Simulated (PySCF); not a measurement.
Order these species by their calculated properties.

Species are written as SMILES; each is one conformer at its optimised geometry, gas phase, non-relativistic unless stated. Electronic properties by PySCF.

The conformers computed, where there is a choice (atom-mapped SMILES and torsion angles):
- `[CH2:1]=[CH:2][P:3]1(=[NH:4])[CH:5]=[CH:6][CH2:7][CH:8]=[CH:9]1`: C1–C2–P3–N4 -179°
- `[OH:1][Si@@:2]1([C:3]([F:4])([F:5])[F:6])[CH2:7][C@H:8]1[C:9]([F:10])([F:11])[F:12]`: O1–Si2–C3–F4 63°, C7–C8–C9–F10 -69°, H–O1–Si2–C3 173°
- `[NH2:1][NH2:2]`: H–N1–N2–H 159°, H–N1–N2–H -81°
- `[CH3:1][NH:2][Si@H:3]([S:4][SiH3:5])[N:6]([CH3:7])[CH3:8]`: C1–N2–Si3–S4 -172°, N2–Si3–S4–Si5 56°, N2–Si3–N6–C7 -56°
- `[CH2:1]=[N:2][C:3](=[CH2:4])[S:5]([CH3:6])(=[O:7])=[O:8]`: C1–N2–C3–C4 -122°, N2–C3–S5–C6 71°
- `[CH:1]#[C:2][P@:3]1(=[NH:4])[CH2:5][C@H:6]([CH:7]=[CH2:8])[CH2:9]1`: C5–C6–C7–C8 129°
- `[OH:1][CH2:2][CH2:3][C:4]([F:5])([F:6])[F:7]`: O1–C2–C3–C4 -178°, C2–C3–C4–F5 180°, H–O1–C2–C3 -66°
- `[CH3:1][O:2][C:3](=[O:4])[c:5]1[cH:6][cH:7][c:8]([CH3:9])[o:10]1`: C1–O2–C3–O4 0°, O2–C3–C5–C6 180°
- `[CH2:1]=[CH:2]/[C:3](=[CH:4]\[F:5])[C:6](=[CH2:7])[O:8][C:9]([CH3:10])=[O:11]`: C1–C2–C3–C4 166°, C2–C3–C6–C7 131°, C3–C6–O8–C9 -40°, C6–O8–C9–C10 176°
- `[CH3:1][CH2:2][CH2:3][CH2:4][n+:5]1[cH:6][cH:7][n:8]([CH3:9])[cH:10]1`: C1–C2–C3–C4 -175°, C2–C3–C4–N5 -66°, C3–C4–N5–C6 -77°

The conformers of `C[Si@H]1CN[SiH2]C1`, `N#C[C@@H]1OC[Si@H](N)N[SiH2]1` and `CC[C@H]1CCC[C+]1C` aren't listed.

Question: Rank by smallest rotational constant, lowest first (GFN2-xTB).
A. `CS(=O)(=O)C(=C)N=C` (C4H7NO2S)
B. `OCCC(F)(F)F` (C3H5F3O)
C. `O[Si@@]1(C(F)(F)F)C[C@H]1C(F)(F)F` (C4H4F6OSi)
D. `NN` (N2H4)
E. `[CH2]C(Cl)Cl` (C2H3Cl2) [radical]
F. `[Si@@H](S[SiH3])(N(C)C)NC` (C3H14N2SSi2)
G. `C=CP1(=N)C=CCC=C1` (C7H10NP)
H. `C#C[P@]1(=N)C[C@H](C=C)C1` (C7H10NP)

Answer: C (0.425 GHz), F (0.565 GHz), H (0.830 GHz), G (1.106 GHz), A (1.356 GHz), B (1.438 GHz), E (2.308 GHz), D (24.241 GHz).

Question: Rank by dipole moment, lowest first (PBE0/pcSseg-1 at GFN2-xTB geometries).
A. `C=CP1(=N)C=CCC=C1` (C7H10NP)
B. `FC(CCO)(F)F` (C3H5F3O)
C. `O[Si@@]1(C(F)(F)F)C[C@H]1C(F)(F)F` (C4H4F6OSi)
D. `C=NC(=C)S(C)(=O)=O` (C4H7NO2S)
E. `C=C/C(=C\F)C(=C)OC(C)=O` (C8H9FO2)
F. `NN` (N2H4)
G. `COC(=O)c1ccc(C)o1` (C7H8O3)

Answer: C (1.73 D), B (2.01 D), F (2.26 D), E (2.44 D), G (2.65 D), D (3.26 D), A (4.47 D).

Q: By how much do the two ends of that ranking differ?

A: By 2.74 D, between `C=CP1(=N)C=CCC=C1` and `O[Si@@]1(C(F)(F)F)C[C@H]1C(F)(F)F`.

Question: Rank by HOMO energy, highest first (PBE0/pcSseg-1 at GFN2-xTB geometries).
A. `CN[Si@H](S[SiH3])N(C)C`
B. `C(C[n+]1cn(cc1)C)CC`
C. `N#C[C@@H]1OC[Si@H](N)N[SiH2]1`
D. `C=C/C(=C\F)C(=C)OC(C)=O`
E. `C=CP1(=N)C=CCC=C1`
F. `O[Si@@]1(C(F)(F)F)C[C@H]1C(F)(F)F`
G. `[Si@H]1(C)CN[SiH2]C1`
H. `OCCC(F)(F)F`

Answer: E (-6.17 eV), A (-6.33 eV), G (-6.46 eV), D (-6.67 eV), C (-7.12 eV), F (-7.91 eV), H (-8.33 eV), B (-12.06 eV).

Question: Rank by HOMO–LUMO gap, highest first (PBE0/pcSseg-1 at GFN2-xTB geometries).
A. `O[Si@@]1(C(F)(F)F)C[C@H]1C(F)(F)F` (C4H4F6OSi)
B. `CC[C@H]1CCC[C+]1C` ([C8H15]+)
C. `NN` (N2H4)
D. `OCCC(F)(F)F` (C3H5F3O)
E. `C=NC(=C)S(C)(=O)=O` (C4H7NO2S)
F. `C[Si@H]1CN[SiH2]C1` (C3H11NSi2)

Answer: D (9.33 eV), C (8.26 eV), A (7.69 eV), F (7.32 eV), E (5.56 eV), B (5.44 eV).

Time and hardware: 14 timed runs behind this (inputs of 6 to 25 atoms) needed 2.7 s to 2.2 min of wall time each (median 45 s), on one thread of various Arm Neoverse and Intel Xeon processors (where recorded). Some hosts were shared with other jobs.
